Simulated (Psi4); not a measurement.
# SCS-DLPNO-MP2/6-311+G(d,p) (density fitting, density fitting for correlation, pno convergence tight) run of CHFO (SMILES O=CF)

What is the energy change on altering one bond length of CHFO at SCS-DLPNO-MP2/6-311+G** (density fitting, density fitting for correlation, pno convergence tight)? 

The calculation is run with Psi4 1.11.

1 further run of the same task is left out (it didn't finish).

### 1 The structure to begin with

CHFO: 4 atoms, total charge 0, spin state singlet. As SMILES, `O=CF`. Geometry: relaxed at GFN2-xTB.

Bond lengths: O1–C2 1.171 Å, C2–F3 1.341 Å, C2–H4 1.098 Å. Angles: O1–C2–F3 122.3°, O1–C2–H4 129.0°, F3–C2–H4 108.7°.

### 2 The energy at SCS-DLPNO-MP2/6-311+G(d,p) (density fitting, density fitting for correlation, pno convergence tight)

File input.in:

```
memory 1600 mb

molecule molecule1 {
  O     -0.889680     0.196020     0.829980
  C     -0.049740     0.073340     0.022930
  F      0.584370    -1.090860    -0.181350
  H      0.355050     0.821510    -0.671560
  symmetry c1
}

set {
  freeze_core     true
  pno_convergence tight
  scf_type        df
}

energy('scs-dlpno-mp2/6-311+G**')
```

Command:

```sh
$ psi4 -n 1 input.in input.out
```

input.out:

```text
[...]
  Running in c1 symmetry.
[...]
  Nuclear repulsion =   67.642179664515808
[...]
  Multiplicity = 1
[...]
  Nalpha       = 12
  Nbeta        = 12
[...]
    Number of basis functions: 72
[...]
   @DF-RHF iter   1:  -212.72160246342361   -6.58918e-01   6.81714e-03 ADIIS/DIIS
[...]
    Orbital Energies [Eh]
    ---------------------
    Doubly Occupied:
       1A    -26.346363     2A    -20.607103     3A    -11.442374
       4A     -1.674357     5A     -1.460123     6A     -0.916099
       7A     -0.798884     8A     -0.734642     9A     -0.732875
      10A     -0.644009    11A     -0.564245    12A     -0.517328
[...]
  @DF-RHF Final Energy:  -212.81184180428176
   => Energetics <=
    Nuclear Repulsion Energy =             67.6421796645158082
    One-Electron Energy =                -428.0312413139890850
    Two-Electron Energy =                 147.5772198451915074
    Total Energy =                       -212.8118418042817552
[...]
 Multipole Moments:
 ------------------------------------------------------------------------------------
     Multipole            Electronic (a.u.)      Nuclear  (a.u.)        Total (a.u.)
 ------------------------------------------------------------------------------------
 L = 1.  Multiply by 2.5417464519 to convert [e a0] to [Debye]
 Dipole X            :          0.6993019           -0.2227700            0.4765318
 Dipole Y            :         -1.2514087            1.7997926            0.5483839
 Dipole Z            :         -0.2372342           -0.4542896           -0.6915237
 Magnitude           :                                                    1.0030018
[...]
  @LMP2 iter   6:  -0.539858551263 -1.084e-08  3.115e-07
[...]
```

It took 2.7 s on 1 thread of Intel Xeon 6975P-C (Granite Rapids), shared host; peak memory 0.24 GiB.

### 3 The distorted shape at the same level

File chfo.xyz:

```xyz
4
CHFO
O     -0.973674     0.208288     0.910685
C     -0.049740     0.073340     0.022930
F      0.584370    -1.090860    -0.181350
H      0.355050     0.821510    -0.671560
```

File run.py:

```python
import numpy as np
from ase.calculators.psi4 import Psi4
from ase.io import read

mol = read('chfo.xyz')
calc = Psi4(atoms=mol, method='scs-dlpno-mp2', basis='6-311+G**', memory='1600MB', num_threads=1, charge=0, multiplicity=1, label='chfo')
calc.psi4.set_options({'freeze_core': True, 'pno_convergence': 'tight', 'scf_type': 'df'})
mol.calc = calc

print(f'energy: {mol.get_potential_energy():.6f} eV')
```

Command:

```sh
$ python run.py
```

chfo.dat:

```text
[...]
  Running in c1 symmetry.
[...]
  Nuclear repulsion =   64.808097554515612
[...]
  Multiplicity = 1
[...]
  Nalpha       = 12
  Nbeta        = 12
[...]
    Number of basis functions: 72
[...]
   @DF-RHF iter   1:  -212.66934143280471   -8.47574e-01   7.38269e-03 ADIIS/DIIS
[...]
    Orbital Energies [Eh]
    ---------------------
    Doubly Occupied:
       1A    -26.367908     2A    -20.610555     3A    -11.470040
       4A     -1.688230     5A     -1.386272     6A     -0.935952
       7A     -0.797158     8A     -0.740866     9A     -0.727741
      10A     -0.632852    11A     -0.524288    12A     -0.511149
[...]
  @DF-RHF Final Energy:  -212.78365730771645
   => Energetics <=
    Nuclear Repulsion Energy =             64.8080975545156122
    One-Electron Energy =                -422.3974873666105054
    Two-Electron Energy =                 144.8057325043784545
    Total Energy =                       -212.7836573077164530
[...]
 Multipole Moments:
 ------------------------------------------------------------------------------------
     Multipole            Electronic (a.u.)      Nuclear  (a.u.)        Total (a.u.)
 ------------------------------------------------------------------------------------
 L = 1.  Multiply by 2.5417464519 to convert [e a0] to [Debye]
 Dipole X            :          0.8970695           -0.2232039            0.6738656
 Dipole Y            :         -1.3162420            1.7998560            0.4836140
 Dipole Z            :         -0.4136932           -0.4538727           -0.8675659
 Magnitude           :                                                    1.2002700
[...]
  @LMP2 iter   6:  -0.554121087375 -2.033e-08  3.920e-07
[...]
```

The script printed:

```text
energy: -5804.713166 eV
```

Run time: 2.4 s. Hardware: 1 thread of Intel Xeon 6975P-C (Granite Rapids), shared host; peak memory 0.24 GiB.

### 4 Summary of results

Level: SCS-DLPNO-MP2/6-311+G** (density fitting, density fitting for correlation, pno convergence tight), 3 core orbitals frozen.

| quantity | value |
| --- | --- |
| first shape: total energy | -213.33353 Eh |
| first shape: HOMO energy (Hartree–Fock orbitals) | -14.08 eV |
| first shape: LUMO energy (Hartree–Fock orbitals) | 1.82 eV |
| first shape: HOMO–LUMO gap (Hartree–Fock orbitals) | 15.90 eV |
| first shape: correlation energy (3 core orbitals frozen) | -521.7 mEh |
| distorted shape: total energy | -213.31928 Eh |
| distorted shape: HOMO energy (Hartree–Fock orbitals) | -13.91 eV |
| distorted shape: LUMO energy (Hartree–Fock orbitals) | 1.74 eV |
| distorted shape: HOMO–LUMO gap (Hartree–Fock orbitals) | 15.65 eV |
| distorted shape: correlation energy (3 core orbitals frozen) | -535.6 mEh |
| energy change with the O1–C2 bond stretched from 1.171 to 1.288 Å | 0.388 eV |

With the O1–C2 bond stretched from 1.171 to 1.288 Å the energy rises by 0.39 eV (37.4 kJ/mol). The first shape isn't relaxed at this level, so the change isn't measured from a minimum.
